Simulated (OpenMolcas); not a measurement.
# CN− (cyanide): a chain of runs

Wanted: a single-point energy (UHF/STO-3G), then the energy (CASSCF(6,6)/STO-3G), then a single-point energy (CASPT2(6,6)/STO-3G), then the energy (NEVPT2(6,6)/STO-3G) of CN− (cyanide). 

The calculation is run with OpenMolcas 26.06.

## 1. Starting point

The species is CN− (2 atoms), typed as a singlet with charge -1. As SMILES, `[C-]#N`. The start is not the relaxed shape.

Bond lengths: C1–N2 1.755 Å.

## 2. The energy at UHF/STO-3G (run 1)

step1.inp reads:

```
* CN Hartree-Fock

&GATEWAY
  BasLib=$CurrDir
  Coord
  2
  angstrom
  C        0.999441      -0.323413       0.514621
  N       -0.499700       0.161700      -0.257300
  Basis=STO-3G
  Group=NoSym

&SEWARD

&SCF
  UHF
  Charge=-1
  Scramble=0.25
  PrOrbitals=1 1
```

The basis set STO-3G is read from a file made from the Basis Set Exchange's data (not shown).

Launch:

```sh
$ export MOLCAS_MEM=1860
$ pymolcas step1.inp > step1.log
```

Output:

```text
--- Start Module: gateway ---

                                              &GATEWAY

                       available to each process: 1.9 GB of memory, 1 thread

 Basis Set     1 Label: C.STO-3G
 Basis set is read from library:.
 basistype.tbl is not found

 Basis Set     2 Label: N.STO-3G
 Basis set is read from library:.
 basistype.tbl is not found

++    Symmetry information:
      ---------------------

                    Character Table for C1

                             E
                    a        1  x, y, xy, Rz, z, xz, Ry, yz, Rx, I
--

++    Basis set information:
      ----------------------

      Basis set label: C.STO-3G.........

[... 127 lines left out ...]
++ Convergence information
[... 53 lines left out ...]
       Convergence after  49 Iterations
[... 4 lines left out ...]
 *                                                       Final Results                                                       *
[... 80 lines left out ...]
      Dipole Moment (debye):
[... 13 lines left out ...]
--- Stop Module: scf /rc=_RC_ALL_IS_WELL_ ---
--- Module scf spent 1 second ---

.##################.
.# Happy landing! #.
.##################.

    Timing: Wall=1.83 User=1.50 System=0.28
```

It took 2 s on 1 thread of AMD EPYC 9R45 (Zen 5), shared host; peak memory 0.37 GiB.

## 3. The energy at CASSCF(6,6)/STO-3G (run 2)

step2.inp reads:

```
>>> EXPORT MOLCAS_PRINT=2

&GATEWAY
 BasLib
 $CurrDir
 Coord
 2
 angstrom
 C        0.999441      -0.323413       0.514621
 N       -0.499700       0.161700      -0.257300
 Basis
 STO-3G
 Group
 NoSym

&SEWARD

&RASSCF
 FileOrb
 $CurrDir/step1.UnaOrb
 Spin
 1
 Nactel
 6 0 0
 Inactive
 4
 Ras2
 6
 OrbListing
 Nothing
 OrbAppear
 Compact
```

The basis set STO-3G is read from a file made from the Basis Set Exchange's data (not shown).

Launch:

```sh
$ export MOLCAS_MEM=1860
$ pymolcas step2.inp > step2.log
```

Output:

```text
--- Start Module: gateway ---

                                              &GATEWAY

                       available to each process: 1.9 GB of memory, 1 thread

 Basis Set     1 Label: C.STO-3G
 Basis set is read from library:.
 basistype.tbl is not found

 Basis Set     2 Label: N.STO-3G
 Basis set is read from library:.
 basistype.tbl is not found

++    Symmetry information:
      ---------------------

                    Character Table for C1

                             E
                    a        1  x, y, xy, Rz, z, xz, Ry, yz, Rx, I
--

++    Basis set information:
      ----------------------

      Basis set label: C.STO-3G.........

[... 84 lines left out ...]
      Nuclear repulsion energy =   12.66695863
[... 80 lines left out ...]
      Convergence after  7 iterations
[... 11 lines left out ...]
      energy=     -90.867604
[... 11 lines left out ...]
      *                                                    Final results                                                     *
[... 16 lines left out ...]
      Final state energy(ies):
[... 32 lines left out ...]
      Dipole Moment (debye):
[... 13 lines left out ...]
      Average orbitals are written to the RASORB file
      Natural orbitals for root   1 are written to the RASORB.1 file
      Spin density orbitals for root   1 are written to the SPDORB.1 file

--- Stop Module: rasscf /rc=_RC_ALL_IS_WELL_ ---

.##################.
.# Happy landing! #.
.##################.

    Timing: Wall=1.33 User=1.05 System=0.21
```

It took 1.5 s on 1 thread of AMD EPYC 9R45 (Zen 5), shared host; peak memory 0.37 GiB.

## 4. The energy at CASPT2(6,6)/STO-3G (run 3)

step3.input reads:

```
&GATEWAY
BasLib=$CurrDir
Coord
2
angstrom
C        0.999441      -0.323413       0.514621
N       -0.499700       0.161700      -0.257300
Basis=STO-3G
Group=NoSym
&SEWARD
&RASSCF
FileOrb=$CurrDir/step2.RasOrb
Spin=1
Nactel=6 0 0
Inactive=4
Ras2=6
OrbListing=Nothing
OrbAppear=Compact
&CASPT2
Imaginary=0.1
Frozen=2
```

The basis set STO-3G is read from a file made from the Basis Set Exchange's data (not shown).

Launch:

```sh
$ export MOLCAS_MEM=1860
$ pymolcas step3.input > step3.log
```

Output:

```text
--- Start Module: gateway ---

                                              &GATEWAY

                       available to each process: 1.9 GB of memory, 1 thread

 Basis Set     1 Label: C.STO-3G
 Basis set is read from library:.
 basistype.tbl is not found

 Basis Set     2 Label: N.STO-3G
 Basis set is read from library:.
 basistype.tbl is not found

++    Symmetry information:
      ---------------------

                    Character Table for C1

                             E
                    a        1  x, y, xy, Rz, z, xz, Ry, yz, Rx, I
--

++    Basis set information:
      ----------------------

      Basis set label: C.STO-3G.........

[... 170 lines left out ...]
      Note: transformation to natural orbitals
[... 11 lines left out ...]
      Natural orbitals and occupation numbers for root  1
[... 20 lines left out ...]
      Final state energy(ies):
[... 47 lines left out ...]
      Natural orbitals for root   1 are written to the RASORB.1 file
[... 71 lines left out ...]
 Compute H0 matrices for state    1
[... 31 lines left out ...]
      Reference weight:           0.99479
[... 15 lines left out ...]
   (Skipping property calculation,
    use PROP keyword to activate)
--

  Total CASPT2 energies:
::    CASPT2 Root  1     Total energy:    -90.87589567

  A NEW JOBIPH FILE NAMED 'JOBMIX' IS PREPARED.
********************************************************************************
--- Stop Module: caspt2 /rc=_RC_ALL_IS_WELL_ ---

.##################.
.# Happy landing! #.
.##################.

    Timing: Wall=1.34 User=1.07 System=0.20
```

Wall time 1.6 s (1 thread of AMD EPYC 9R45 (Zen 5), shared host); peak memory 0.37 GiB.

## 5. A single-point energy at NEVPT2(6,6)/STO-3G (run 4)

step4.input reads:

```
>>> EXPORT MOLCAS_PRINT=2
&GATEWAY
BasLib
$CurrDir
Coord
2
angstrom
C        0.999441      -0.323413       0.514621
N       -0.499700       0.161700      -0.257300
Basis
STO-3G
Group
NoSym
&SEWARD
&RASSCF
FileOrb
$CurrDir/step2.RasOrb
Spin
1
Nactel
6 0 0
Inactive
4
Ras2
6
OrbListing
Nothing
OrbAppear
Compact
&CASPT2
SC-NEVPT2
Frozen
2
```

The basis set STO-3G is read from a file made from the Basis Set Exchange's data (not shown).

Launch:

```sh
$ export MOLCAS_MEM=1860
$ pymolcas step4.input > step4.log
```

Output:

```text
--- Start Module: gateway ---

                                              &GATEWAY

                       available to each process: 1.9 GB of memory, 1 thread

 Basis Set     1 Label: C.STO-3G
 Basis set is read from library:.
 basistype.tbl is not found

 Basis Set     2 Label: N.STO-3G
 Basis set is read from library:.
 basistype.tbl is not found

++    Symmetry information:
      ---------------------

                    Character Table for C1

                             E
                    a        1  x, y, xy, Rz, z, xz, Ry, yz, Rx, I
--

++    Basis set information:
      ----------------------

      Basis set label: C.STO-3G.........

[... 170 lines left out ...]
      Note: transformation to natural orbitals
[... 11 lines left out ...]
      Natural orbitals and occupation numbers for root  1
[... 20 lines left out ...]
      Final state energy(ies):
[... 47 lines left out ...]
      Natural orbitals for root   1 are written to the RASORB.1 file
[... 75 lines left out ...]
 Compute H0 matrices for state    1
[... 22 lines left out ...]
      Reference weight:           0.99698
[... 6 lines left out ...]
  FINAL SC-NEVPT2 RESULT:

      Reference energy:         -90.8676038198
      E2 (Non-variational):      -0.0061473682
      E2 (Variational):          -0.0061473682
      Total energy:             -90.8737511880
      Residual norm:              0.0000000000
      Reference weight:           0.99717

      Contributions to the SC-NEVPT2 correlation energy
      Active & Virtual only:          0.0000000000
      One Inactive Excited:          -0.0019179201
      Two Inactive Excited:          -0.0042294481

   (Skip denominator check etc. with SC-NEVPT2 wavefunction)

   (Skipping property calculation,
    use PROP keyword to activate)
--

  Total SC-NEVPT2 energies:
::    SC-NEVPT2 Root  1     Total energy:    -90.87375119

  A NEW JOBIPH FILE NAMED 'JOBMIX' IS PREPARED.
********************************************************************************
--- Stop Module: caspt2 /rc=_RC_ALL_IS_WELL_ ---

.##################.
.# Happy landing! #.
.##################.

    Timing: Wall=1.39 User=1.10 System=0.22
```

Run time: 1.6 s. Hardware: 1 thread of AMD EPYC 9R45 (Zen 5), shared host; peak memory 0.37 GiB.

## 6. What came out

| quantity | value |
| --- | --- |
| run 1, UHF/STO-3G: total energy | -90.78498 Eh |
| run 1, UHF/STO-3G: HOMO energy | 3.24 eV |
| run 1, UHF/STO-3G: LUMO energy | 20.24 eV |
| run 1, UHF/STO-3G: HOMO–LUMO gap | 17.00 eV |
| run 1, UHF/STO-3G: ⟨S²⟩ | 1.935 |
| run 2, CASSCF(6,6)/STO-3G: total energy | -90.86760 Eh |
| run 3, CASPT2(6,6)/STO-3G: total energy | -90.87590 Eh |
| run 4, NEVPT2(6,6)/STO-3G: total energy | -90.87375 Eh |

What this shows: ⟨S²⟩ (run 1, UHF/STO-3G) is 1.94 where a pure singlet has 0.00: the reference is spin-contaminated. The HOMO of this anion lies above zero, so its frontier levels hang on the basis. The HOMO (run 1, UHF/STO-3G) lies at positive energy, 3.24 eV: the electron is unbound at this level or held by a compact basis; values depend on the basis.
